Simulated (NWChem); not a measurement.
**A convergence study on BNH2F (SMILES N[B]F)**

BNH2F has 5 atoms, charge 0, and is taken as a doublet. SMILES: `N[B]F`. Geometry: relaxed at PBE0-D4/def2-TZVP. This is one conformer, not always the lowest.

```jsonl
{"atom": "N", "x (Å)": "-0.3152", "y (Å)": "0.2846", "z (Å)": "-0.2983"}
{"atom": "B", "x (Å)": "0.2568", "y (Å)": "-0.9047", "z (Å)": "0.1193"}
{"atom": "F", "x (Å)": "1.1865", "y (Å)": "-0.9571", "z (Å)": "1.0606"}
{"atom": "H", "x (Å)": "-1.0196", "y (Å)": "0.3220", "z (Å)": "-1.0120"}
{"atom": "H", "x (Å)": "-0.0585", "y (Å)": "1.1817", "z (Å)": "0.0889"}
```

Program: NWChem 7.3.0. Method: UPBE. Swept: basis set. Watched: the dipole moment. Each run: energy and properties. Hardware: 1 thread of Intel Xeon Platinum 8488C (Sapphire Rapids), shared host.

The last row is the best point of the sweep, not the limit.

Problem. The candidates, from coarse to fine: 6-31G*; 6-31+G*; 6-31++G**; 6-311+G**; 6-311++G(2d,2p); 6-311++G(3df,3pd). Estimate which is the coarsest that holds the dipole moment within 0.05 D of the last.

Solution. 6-311++G(2d,2p): it is 0.0411 D off and takes 20 s, against 58 s for 6-311++G(3df,3pd).

| basis set | basis functions | value (D) | from the best (D) | wall time |
| --- | --- | --- | --- | --- |
| 6-31G* | 46 | 2.3924 | -0.0646 | 6.6 s |
| 6-31+G* | 58 | 2.5661 | +0.1092 | 8.7 s |
| 6-31++G** | 66 | 2.5352 | +0.0782 | 9.6 s |
| 6-311+G** | 78 | 2.5504 | +0.0934 | 13 s |
| 6-311++G(2d,2p) | 101 | 2.4981 | +0.0411 | 20 s |
| 6-311++G(3df,3pd) | 153 | 2.4570 | 0.0000 | 58 s |
